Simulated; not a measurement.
**SnSe (Pnma, No. 62)**

All values below come from PBE0-D3(BJ) (plane waves, PAW).

Cell: relaxed with PBE-D3(BJ): a = 11.4841 Å, b = 4.1679 Å, c = 4.3862 Å, α = 90.00°, β = 90.00°, γ = 90.00°.

- interlayer binding energy: 43.0 meV/Å²

Spin–orbit coupling is not included.

Computed values are for the static lattice.
